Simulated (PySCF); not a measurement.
Species: cyanoketene, C3HNO.
Cartesian coordinates in Å at the PBE0-D3(BJ)/def2-TZVP level; atoms count from 1:
```xyz
6
C3HNO angstrom
N      2.2536   -0.7103    0.0744
C      1.2185   -0.2079    0.1498
C     -0.0365    0.4249    0.2480
C     -1.1533   -0.2266   -0.0309
O     -2.1345   -0.7706   -0.2673
H     -0.1237    1.4604    0.5541
```

Level: wB97X-D/pcSseg-2 in PySCF, non-relativistic, on one gas-phase PBE0-D3(BJ)/def2-TZVP geometry that isn't relaxed in the solvent. The solvent is an IEF-PCM continuum (Bondi radii, 1.10 Å for H, scaled by 1.2). Only the electrostatic response of the medium enters.

Gas phase at wB97X-D/pcSseg-2: HOMO -9.70 eV, LUMO -0.31 eV, dipole 3.75 D.

Problem. What does the continuum do to the energy, the frontier levels and the dipole at wB97X-D/pcSseg-2 in chloroform?

Solution. 
```
   solvent      ε  E(solvent) − E(gas) (kJ/mol)  polarisation term (kJ/mol)  distortion of the solute (kJ/mol)  HOMO (eV)  LUMO (eV)  dipole (D)
chloroform  4.711                        -21.64                      -25.54                               3.90      -9.52       0.03        4.61
```

Polarisation term: ½ Σ q·V over the induced surface charges. Distortion: the rise of the solute's own energy as its density leaves the gas-phase optimum.

Problem. Which radius a makes the point-dipole formula ΔE = −[(ε − 1)/(2ε + 1)]·μ²/a³ give the value in chloroform, with the gas-phase dipole?

Solution. μ = 1.476 au and |ΔE| = 0.00824 Eh give a = 2.41 Å; the farthest nucleus lies 2.36 Å from the centroid of the nuclei. The formula assumes a rigid point dipole at the centre of a sphere.

Problem. Give the dipole vector in the frame of the coordinates (D, pointing from negative to positive charge), gas and chloroform.

Solution. Gas (-3.10, 2.08, 0.40), solvent (-3.84, 2.51, 0.47). Its length changes by +23 % and its direction by less than 1°.

On one thread of an Arm Neoverse N1, shared host with 64 logical CPUs at a one-minute load of 57, this took 24 s and 0.78 GiB of memory at its peak. This is the whole shielding run at wB97X-D/pcSseg-2 in chloroform, SCF included.

wB97X-D is run here without its empirical dispersion term; that term would change no orbital, density or response property at a fixed geometry.
